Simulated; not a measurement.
A run for the program: R-CCSD(T)/aug-cc-pVTZ on CH4 (SMILES C).

Input:
```yaml
crystal:
  periodic: [false, false, false]
  atoms:
    - {symbol: C, position_ang: [0.00378860, -0.05332310, 0.07245600]}
    - {symbol: H, position_ang: [0.09211875, -0.01137116, -1.01206274]}
    - {symbol: H, position_ang: [-1.04859502, -0.11948608, 0.34600015]}
    - {symbol: H, position_ang: [0.52965188, -0.93188648, 0.44388972]}
    - {symbol: H, position_ang: [0.43876912, 0.84734216, 0.50382329]}
basis:
  gaussian:
    orbitals: aug-cc-pVTZ
magnetization: {spin_polarized: false}
correlation: {method: ccsd_t, electrons: outside_noble_gas}
scf: {lower_state_search: off}
```

Program output:

```
WARN dft: RAYON_NUM_THREADS=1 ignored (pool sized by the plan → 1); use --threads N
Functional definition: HF
these checks for a lower state are left out or cut short: stability, starts, cluster_reference, orbital_swaps, neighbouring_geometries, increment
integrals: 0.28 GiB planned
754 factors; integrals over basis functions are off by at most 1.1e-3 eV
mean field: 0.20 GiB planned
mean field evaluation 1: about -1092.8179 eV, gradient 2.5e1 eV
mean field evaluation 2: about -1092.8179 eV, gradient 2.5e1 eV
mean field evaluation 4: about -1094.2544 eV, gradient 1.5e0 eV
mean field evaluation 8: about -1094.2668 eV, gradient 2.2e-4 eV
mean field -1094.26679269 eV, -40.2135629105 hartree, gradient 3.1e-7 eV, S^2 0.000000; 0 other end points of the search recorded, 0 dependent functions left out
1 core orbitals not correlated
reference -1094.26679269 eV, -40.2135629105 hartree; 4, 4 occupied and 133, 133 virtual orbitals, 754 factors
second order -5.46589122 eV of doubles, -0.00000000 eV of singles
coupled cluster: 0.71 GiB planned
cycle   1  -5.84641445 eV  change   -3.8e-1 eV  update   4.3e-2
cycle   2  -5.99250240 eV  change   -1.5e-1 eV  update   1.2e-2
cycle   3  -6.00866638 eV  change   -1.6e-2 eV  update   3.7e-3
cycle   4  -6.00838970 eV  change    2.8e-4 eV  update   8.3e-4
cycle   5  -6.00840638 eV  change   -1.7e-5 eV  update   1.9e-4
cycle   6  -6.00842708 eV  change   -2.1e-5 eV  update   5.6e-5
cycle   7  -6.00843250 eV  change   -5.4e-6 eV  update   1.2e-5
cycle   8  -6.00843704 eV  change   -4.5e-6 eV  update   3.0e-6
perturbative correction -0.17839214 eV, -0.0065557901 hartree
Total energy: -1100.45362186 eV, -40.4409246892 hartree
Checks for a lower state left out: stability, starts, cluster_reference, orbital_swaps, neighbouring_geometries, increment
```

Self-consistency was reached.

Cost: around 9 core-seconds (rough).
